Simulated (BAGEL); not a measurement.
# LiH (SMILES [LiH]): B3LYP/cc-pVTZ (density fitting with qzvpp-jkfit)

Aim: the energy change on altering one bond length of LiH at B3LYP/cc-pVTZ (density fitting with qzvpp-jkfit), from 2 runs. 

Program for the calculation: BAGEL 1.2.2.

10 further runs of the same task are left out: 10 set aside as unsound or not needed.

**1. The structure to begin with**

LiH has 2 atoms, charge 0, and is taken as a singlet. SMILES: `[LiH]`. Geometry: the measured bond length.

Bond lengths: Li1–H2 1.596 Å.

**2. A single-point energy at B3LYP/cc-pVTZ (density fitting with qzvpp-jkfit)**

input.json reads:

```json
{ "bagel" : [

{
  "title" : "molecule",
  "basis" : "cc-pvtz.json",
  "df_basis" : "qzvpp-jkfit",
  "angstrom" : true,
  "geometry" : [
    { "atom" : "Li", "xyz" : [       0.000000,       0.000000,       0.000000 ] },
    { "atom" : "H", "xyz" : [       0.000000,       0.000000,       1.595700 ] }
  ]
},

{
  "title" : "ks",
  "xc_func" : "b3lyp"
},

{
  "title" : "print",
  "file" : "orbitals.molden",
  "orbitals" : true
}

]}
```

The basis set cc-pVTZ is read from a file made from the Basis Set Exchange's data (not shown).

Launch:

```sh
BAGEL_NUM_THREADS=1 BAGEL input.json > input.out
```

Output:

```text
* using 1 threads per process

  ===============================================================
  ===============================================================

  *** Geometry ***

  { "atom" : "Li", "xyz" : [      0.000000,      0.000000,      0.000000 ] },
  { "atom" : "H", "xyz" : [      0.000000,      0.000000,      3.015436 ] },

  Number of auxiliary basis functions:       69

  Since a DF basis is specified, we compute 2- and 3-index integrals:
    o Being stored without compression. Storage requirement is 0.001 GB

  Number of basis functions:       44
  Number of electrons      :        4

    * METHOD: MOLECULE                             0.01

  *** Kohn-Sham DFT ***

    * Removing 1560 points whose weight is below 1.00e-10
    * Grid points: 28252

  === Nuclear Repulsion ===
     0.9948810127

       - DIIS with orbital gradients will be used.

  === KS iteration (b3lyp / cc-pvtz.json) ===
      0         -7.64272062          0.03965696           0.03
      1         -8.06561928          0.01188862           0.02
      2         -8.08627216          0.00235351           0.02
      3         -8.08714750          0.00010361           0.02
      4         -8.08715208          0.00002897           0.02
      5         -8.08715219          0.00001006           0.02
      6         -8.08715221          0.00000042           0.02
      7         -8.08715221          0.00000009           0.02
      8         -8.08715221          0.00000000           0.02
    * SCF iteration converged.

    * Permanent dipole moment:
           (   -0.000000,     0.000000,     2.242514) a.u.

    * METHOD: KS                                   0.26

    * METHOD: PRINT                                0.00

  ===============================================================
```

It took 0.44 s on 1 thread of Arm Neoverse V2, shared host.

**3. The distorted shape**

job.json reads:

```json
{ "bagel": [

{
  "title": "molecule",
  "basis": "cc-pvtz.json",
  "df_basis": "qzvpp-jkfit",
  "angstrom": true,
  "geometry": [
    { "atom": "Li", "xyz": [       0.000000,       0.000000,      -1.276600 ] },
    { "atom": "H", "xyz": [       0.000000,       0.000000,       1.595700 ] }
  ]
},

{
  "title": "ks",
  "xc_func": "b3lyp"
},

{
  "title": "print",
  "file": "orbitals.molden",
  "orbitals": true
}

]}
```

The basis set cc-pVTZ is read from a file made from the Basis Set Exchange's data (not shown).

Launch:

```sh
BAGEL_NUM_THREADS=1 BAGEL job.json > job.out
```

Output:

```text
* using 1 threads per process

  ===============================================================
  ===============================================================

  *** Geometry ***

  { "atom" : "Li", "xyz" : [      0.000000,      0.000000,     -2.412424 ] },
  { "atom" : "H", "xyz" : [      0.000000,      0.000000,      3.015436 ] },

  Number of auxiliary basis functions:       69

  Since a DF basis is specified, we compute 2- and 3-index integrals:
    o Being stored without compression. Storage requirement is 0.001 GB

  Number of basis functions:       44
  Number of electrons      :        4

    * METHOD: MOLECULE                             0.01

  *** Kohn-Sham DFT ***

    * Removing 964 points whose weight is below 1.00e-10
    * Grid points: 28848

  === Nuclear Repulsion ===
     0.5527039766

       - DIIS with orbital gradients will be used.

  === KS iteration (b3lyp / cc-pvtz.json) ===
      0         -7.09869983          0.01988329           0.03
      1         -7.84160994          0.02377853           0.02
      2         -7.53048376          0.01945187           0.02
      3         -7.97795579          0.01285008           0.02
      4         -8.00762302          0.00871785           0.02
      5         -8.01375625          0.00769989           0.02
      6         -8.01644582          0.00710346           0.02
      7         -8.01859144          0.00650408           0.02
      8         -8.02771463          0.00059905           0.02
      9         -8.02779440          0.00056349           0.02
     10         -8.02785310          0.00011248           0.02
     11         -8.02785558          0.00000785           0.02
     12         -8.02785560          0.00000165           0.02
     13         -8.02785560          0.00000004           0.02
     14         -8.02785560          0.00000001           0.02
    * SCF iteration converged.

    * Permanent dipole moment:
           (   -0.000000,    -0.000000,     3.143022) a.u.

    * METHOD: KS                                   0.40

    * METHOD: PRINT                                0.00

  ===============================================================
```

Run time: 0.58 s. Hardware: 1 thread of Arm Neoverse V2, shared host.

**4. What came out**

Level: B3LYP/cc-pVTZ (density fitting with qzvpp-jkfit).

```
                                                          quantity        value
                                         first shape: total energy  -8.08715 Eh
                                        first shape: dipole moment       5.70 D
                                          first shape: HOMO energy     -5.31 eV
                                          first shape: LUMO energy     -1.37 eV
                                        first shape: HOMO–LUMO gap      3.94 eV
                                     distorted shape: total energy  -8.02786 Eh
                                    distorted shape: dipole moment       7.99 D
                                      distorted shape: HOMO energy     -4.51 eV
                                      distorted shape: LUMO energy     -2.47 eV
                                    distorted shape: HOMO–LUMO gap      2.04 eV
energy change with the Li1–H2 bond stretched from 1.596 to 2.872 Å     1.614 eV
```

One bond (distorted shape) is far stretched, which a spin-restricted single reference describes badly; a broken-symmetry solution may lie lower. With the Li1–H2 bond stretched from 1.596 to 2.872 Å the energy rises by 1.61 eV (37 kcal/mol). The first shape isn't relaxed at this level, so the change isn't measured from a minimum. A restricted reference can't describe the breaking bond well at this length.
